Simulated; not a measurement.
System: 1T (CdI2-type) HfSe2. Method: PBE0 (PAW).

Numerical settings: plane-wave cutoff 460 eV, 9×9×4 k mesh (along the axes of the cell as run), Fermi–Dirac smearing 0.01 eV, scalar-relativistic PAW data made under PBE.

Cell (measured lattice):

```cif
data_HfSe2
_chemical_formula_sum 'Hf1 Se2'
_space_group_name_H-M_alt 'P-3m1'
_space_group_IT_number 164
_space_group_name_Hall '-P 3 2"'
_cell_length_a 3.74800
_cell_length_b 3.74800
_cell_length_c 6.15900
_cell_angle_alpha 90.000
_cell_angle_beta 90.000
_cell_angle_gamma 120.000
loop_
_atom_site_label
_atom_site_type_symbol
_atom_site_symmetry_multiplicity
_atom_site_Wyckoff_symbol
_atom_site_fract_x
_atom_site_fract_y
_atom_site_fract_z
_atom_site_occupancy
Hf1 Hf 1 a 0.00000 0.00000 0.00000 1
Se1 Se 2 d 0.33333 0.66667 0.25283 1
```

Task: Give the computed band gap and smallest direct gap on the k points sampled.

Result: 
band gap: 1.77 eV
smallest direct gap on the k points sampled: 2.89 eV

Note: cell and atoms aren't relaxed at this level (pressure 1.5 GPa).

Spin–orbit coupling is not included.

Computed values are for the static lattice.

Cost on a shared machine: very roughly 9 core-minutes.
